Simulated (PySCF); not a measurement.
Several orderings of computed values.

Species are written as SMILES; each is one conformer at its optimised geometry, gas phase, non-relativistic unless stated. Electronic properties by PySCF.

The conformers computed, where there is a choice (atom-mapped SMILES and torsion angles):
- `[CH3:1]/[CH:2]=[C:3](\[Cl:4])[C:5]([CH3:6])([CH3:7])[SiH3:8]`: C2–C3–C5–C6 109°
- `[CH3:1][N:2]([CH3:3])[CH2:4][N:5]([CH3:6])[CH3:7]`: C1–N2–C4–N5 64°, N2–C4–N5–C6 -170°
- `[CH:1]#[C:2][SiH2:3][Si@H:4]1[CH2:5][C@@H:6]([CH:7]([F:8])[F:9])[CH2:10]1`: C2–Si3–Si4–C5 124°, C5–C6–C7–F8 57°
- `[F:1][C:2]([F:3])([F:4])[c:5]1[p:6][cH:7][cH:8][c:9]([Cl:10])[p:11]1`: F1–C2–C5–P6 -87°
- `[CH3:1][CH2:2][Si@@H:3]([S:4][SiH3:5])[N:6]([CH3:7])[CH3:8]`: C1–C2–Si3–S4 147°, C2–Si3–S4–Si5 50°, C2–Si3–N6–C7 44°
- `[CH3:1][CH:2]([CH3:3])[P@H+:4]1[CH:5]=[C:6]1[C:7]([F:8])([F:9])[F:10]`: C1–C2–P4–C5 -138°, C5–C6–C7–F8 -134°
- `[CH:1]#[C:2][CH2:3][P@:4](=[O:5])([OH:6])[CH2:7][CH3:8]`: C2–C3–P4–O5 -78°, C3–P4–C7–C8 53°, H–O6–P4–C3 130°
- `[CH3:1][O:2][C:3](=[O:4])[PH:5][CH:6]1[CH2:7][CH2:8]1`: C1–O2–C3–O4 0°, O2–C3–P5–C6 58°, C3–P5–C6–C7 136°
- `[CH2:1]=[CH:2][Si@@H:3]([OH:4])[C:5](=[CH2:6])[O:7][SiH3:8]`: C1–C2–Si3–O4 0°, C2–Si3–C5–C6 70°, Si3–C5–O7–Si8 177°, H–O4–Si3–C2 111°
- `[CH3:1][S@:2](=[O:3])/[C:4]([Cl:5])=[C:6]1[CH:7]=[C:8]\1[F:9]`: C1–S2–C4–Cl5 -72°
- `[CH2:1]=[CH:2][P@:3](=[O:4])([OH:5])[C:6](=[CH2:7])[CH3:8]`: C1–C2–P3–O4 -5°, C2–P3–C6–C7 89°, H–O5–P3–C2 129°
- `[F:1][C@@H:2]1[CH2:3][CH:4]=[C:5]1[SiH2:6][SH:7]`: C4–C5–Si6–S7 4°, H–S7–Si6–C5 -52°

Question: Rank by HOMO–LUMO gap, lowest first (PBE0/pcSseg-1 at GFN2-xTB geometries).
A. `p1c(Cl)ccpc1C(F)(F)F`
B. `CN(C)CN(C)C`
C. `CC(C)(/C(=C/C)Cl)[SiH3]`
D. `C#C[SiH2][Si@H]1C[C@@H](C(F)F)C1`

Answer: A (4.84 eV), D (6.99 eV), C (7.21 eV), B (7.58 eV).

Q: Give the two extremes of that set in kcal/mol.

A: `FC(F)(F)c1pccc(Cl)p1`: 112 kcal/mol; `CN(C)CN(C)C`: 175 kcal/mol.

Question: Rank by HOMO energy, highest first (PBE0/pcSseg-1 at GFN2-xTB geometries).
A. `C/C=C(\Cl)C(C)([SiH3])C`
B. `CC[Si@@H](S[SiH3])N(C)C`
C. `CN(C)CN(C)C`
D. `CC(C)[P@H+]1C=C1C(F)(F)F`

Answer: C (-6.11 eV), B (-6.48 eV), A (-6.94 eV), D (-14.08 eV).

Q: Give the two extremes of that set in hartree.

A: `CC(C)[P@H+]1C=C1C(F)(F)F`: -0.518 Eh; `CN(C)CN(C)C`: -0.225 Eh.

Question: Rank by smallest rotational constant, lowest first (GFN2-xTB).
A. `C(OC)(=O)PC1CC1`
B. `FC(F)(F)C1=PC=CC(Cl)=P1`
C. `CN(C)CN(C)C`
D. `CC[P@@](CC#C)(=O)O`
E. `[Si@H](C(=C)O[SiH3])(C=C)O`
F. `C[S@@](/C(=C1C=C\1F)Cl)=O`

Answer: B (0.379 GHz), F (0.599 GHz), E (0.704 GHz), A (0.964 GHz), D (1.147 GHz), C (1.508 GHz).

Q: Give the two extremes of that set in cm⁻¹.

A: `FC(F)(F)c1pccc(Cl)p1`: 0.0127 cm⁻¹; `CN(C)CN(C)C`: 0.0503 cm⁻¹.

Question: Rank by lowest singlet excitation, lowest first (TDDFT B3LYP/def2-SVPD at GFN2-xTB geometries).
A. `[SiH2]1C(C=C1)([SiH3])[SiH3]`
B. `C[S@](=O)/C(Cl)=C1C=C\1F`
C. `C=C[P@](=O)(O)C(=C)C`
D. `C#CC[P@](=O)(O)CC`
E. `F[C@@H]1CC=C1[SiH2]S`

Answer: B (4.41 eV), E (5.18 eV), C (5.40 eV), A (5.60 eV), D (6.49 eV).

Q: By how much do the two ends of that ranking differ?

A: By 2.08 eV, between `C#CC[P@](=O)(O)CC` and `C[S@](=O)/C(Cl)=C1C=C\1F`.

Question: Rank by lowest triplet excitation (Tamm–Dancoff), lowest first (TDA B3LYP/def2-SVPD at GFN2-xTB geometries).
A. `C#Cc1nn(C)nc1C#N`
B. `C[S@](=O)/C(Cl)=C1C=C\1F`
C. `COC(=O)PC1CC1`
D. `C=C[P@](=O)(O)C(=C)C`
E. `C#CC[P@](=O)(O)CC`

Answer: B (3.51 eV), A (3.95 eV), D (4.23 eV), C (4.46 eV), E (5.42 eV).

Q: Give the two extremes of that set in kJ/mol.

A: `C[S@](=O)/C(Cl)=C1C=C\1F`: 339 kJ/mol; `C#CC[P@](=O)(O)CC`: 523 kJ/mol.

Question: Rank by dipole moment, lowest first (B3LYP/def2-SVPD at GFN2-xTB geometries).
A. `F[C@@H]1CC=C1[SiH2]S`
B. `[SiH3]C1([SiH3])C=C[SiH2]1`
C. `C#Cc1nn(C)nc1C#N`
D. `C#CC[P@](=O)(O)CC`
E. `C=C[P@](=O)(O)C(=C)C`

Answer: B (0.67 D), A (1.81 D), E (2.58 D), D (2.95 D), C (4.64 D).

Wall time of the runs: PBE0/pcSseg-1 NMR shielding (7 runs, 13 to 23 atoms), 31 s to 2.6 min each; TDDFT B3LYP/def2-SVPD (7 runs, 13 to 17 atoms), 48 s to 2 min each. They ran on one thread of various Arm Neoverse and Intel Xeon processors (where recorded). This isn't a like-for-like benchmark. Some hosts were shared with other jobs, which can slow a run.
